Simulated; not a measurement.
Pulling on the C1–F2 bond in CH3F (SMILES CF) (multiplicity 1 held, fragments rigid). Energies count from the point at 1.389 Å.
Geometry at that point (charge 0, multiplicity 1):
```json
[
 {"atom": "C", "x (Å)": "-0.6265", "y (Å)": "0.0911", "z (Å)": "0.0607"},
 {"atom": "F", "x (Å)": "0.7421", "y (Å)": "-0.1079", "z (Å)": "-0.0719"},
 {"atom": "H", "x (Å)": "-0.9057", "y (Å)": "-0.0669", "z (Å)": "1.1034"},
 {"atom": "H", "x (Å)": "-0.8646", "y (Å)": "1.1120", "z (Å)": "-0.2408"},
 {"atom": "H", "x (Å)": "-1.1493", "y (Å)": "-0.6208", "z (Å)": "-0.5795"}
]
```

R- and RO- levels are restricted; in cc, def2 and unpolarised 6-31G sets they are followed outwards from rest. U- levels take the lowest unrestricted solution at each point, which mixes spins at long bonds. Active spaces are followed from a long bond inwards. Curves can end on different states.

Cores are frozen in the correlated methods.

Programs: an electronic-structure code with Gaussian orbitals.

Energies in kcal/mol.

```
R (Å)  R-PBE/cc-pVTZ  U-B3LYP/cc-pVTZ  U-wB97X-V/cc-pVTZ  R-MP2/cc-pVTZ  FIC-MRCISD+Q on CASSCF(6,4)/cc-pVTZ
-----  -------------  ---------------  -----------------  -------------  -----------------------------------
1.111           57.6             56.0               56.9           56.2                                 56.1
1.250           10.9             10.1               10.0            9.7                                  9.7
1.389            0.0              0.0                0.0            0.0                                  0.0
1.528            5.3              6.1                6.9            7.1                                  7.0
1.667           17.6             19.2               21.1           21.4                                 20.9
1.876           39.7             42.6               46.5           47.0                                 45.0
2.084           60.9             65.0               71.2           71.9                                 67.5
2.431           89.2             91.2               99.2          106.9                                 94.7
2.779          108.7            103.6              112.0          133.0                                107.9
3.195          123.4            111.0              118.6          154.3                                113.4
3.751          134.0            115.4              121.2          168.7                                115.2
4.446          140.0            117.3              121.8          169.7                                115.6
```

Doubts at one or more of the structures used: a restricted determinant that unrestricted orbitals would lower (R-PBE/cc-pVTZ, R-MP2/cc-pVTZ); a spin-contaminated determinant (U-B3LYP/cc-pVTZ, U-wB97X-V/cc-pVTZ); active orbitals that take no part (FIC-MRCISD+Q on CASSCF(6,4)/cc-pVTZ).
